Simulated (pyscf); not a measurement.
Thermochemistry of product channels of H₂N–Ga(Cl)–Cl (SMILES [NH2][Ga]([Cl])[Cl]) + HO–SiH₃ (SMILES O[SiH3]) on the singlet surface, in kcal/mol, from ωB97M-D3(BJ)/def2-TZVP energies (ideal gas, 1 atm, RRHO with modes under 100 cm⁻¹ raised to 100, one conformer, R ln 2 for chiral ones without a mode under 150 cm⁻¹). Single points on ωB97X-D3(BJ)/def2-SVP structures (PySCF, gas phase). In the HO–SiH₂–NH–Ga(Cl)–Cl structure the hydroxyl oxygen also coordinates to Ga, closing a four-membered ring, which the name and SMILES don't show. The H₃Si–O–Ga(Cl)–Cl structure keeps one small imaginary mode (13i cm⁻¹), so it isn't a strict minimum.

| products | ΔE | ΔH(298 K) | ΔG(298 K) | ΔG(1200 K) |
|---|---|---|---|---|
| HO–SiH₂–NH–Ga(Cl)–Cl (SMILES O[SiH2][NH][Ga]([Cl])[Cl]) + H₂ (SMILES [H][H]) | (withheld) | -17.2 | -12.3 | (withheld) |
| NH₃ (SMILES N) + H₃Si–O–Ga(Cl)–Cl (SMILES [SiH3][O][Ga]([Cl])[Cl]) | -5.5 | -4.8 | -3.7 | +0.3 |

Q: Complete the blanks.

A: 
- HO–SiH₂–NH–Ga(Cl)–Cl (SMILES O[SiH2][NH][Ga]([Cl])[Cl]) + H₂ (SMILES [H][H]), ΔE: -14.5
- HO–SiH₂–NH–Ga(Cl)–Cl (SMILES O[SiH2][NH][Ga]([Cl])[Cl]) + H₂ (SMILES [H][H]), ΔG(1200 K): -0.7

These are energies of the channels, which say nothing of barriers. Elements up to Kr have no core potential and no relativistic terms here.
